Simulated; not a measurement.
```yaml
crystal:
  periodic: [false, false, false]
  atoms:
    - {symbol: C, position_ang: [-0.087783, 1.091260, -2.223719]}
    - {symbol: C, position_ang: [0.190380, 0.487686, -1.067891]}
    - {symbol: C, position_ang: [-0.810445, 0.158554, -0.074649]}
    - {symbol: C, position_ang: [-0.601009, -0.442824, 1.101349]}
    - {symbol: C, position_ang: [0.696987, -0.910360, 1.660518]}
    - {symbol: H, position_ang: [-1.103902, 1.372101, -2.482259]}
    - {symbol: H, position_ang: [0.686426, 1.322890, -2.944785]}
    - {symbol: H, position_ang: [1.222361, 0.225935, -0.853023]}
    - {symbol: H, position_ang: [-1.830637, 0.436872, -0.328899]}
    - {symbol: H, position_ang: [-1.469257, -0.616186, 1.732590]}
    - {symbol: H, position_ang: [0.660930, -1.984199, 1.870829]}
    - {symbol: H, position_ang: [0.905772, -0.415091, 2.614451]}
    - {symbol: H, position_ang: [1.540175, -0.726647, 0.995500]}
basis:
  gaussian: {orbitals: cc-pVDZ, final_grid: {core_spheres: 1, valence_spheres: 1, degree: 3}}
hamiltonian: {xc: {name: PBE}}
```

```sh
$ dft run in.yaml --threads 4 --pin off --events-out ev --progress --plain --max-ram 10444MiB
```

Output, abridged:

```
Functional definition: PBE
1364 factors; their error is unknown
mean field evaluation 1: about -5295.5204 eV, gradient 6.5e1 eV
mean field evaluation 2: about -5285.9402 eV, gradient 8.8e1 eV
mean field evaluation 4: about -5307.0676 eV, gradient 9.3e0 eV
mean field evaluation 8: about -5270.4116 eV, gradient 8.9e1 eV
mean field evaluation 16: about -5295.9319 eV, gradient 7.6e-1 eV
mean field evaluation 32: about -5295.9620 eV, gradient 1.2e-3 eV
mean field -5295.96203167 eV, -194.6230149319 hartree, gradient 8.0e-5 eV, S^2 0.000000; 0 other end points of the search recorded, 0 dependent functions left out
reference -5295.96217953 eV, -194.6230203655 hartree; 19, 19 occupied and 91, 91 virtual orbitals, 1364 factors
Total energy: -5295.96217953 eV, -194.6230203655 hartree
```

(1) What is wrong with this run?

## Answers

(1) The integration grid is far too coarse. Self-consistency was reached. The result belongs to that input, not to the molecule as meant.
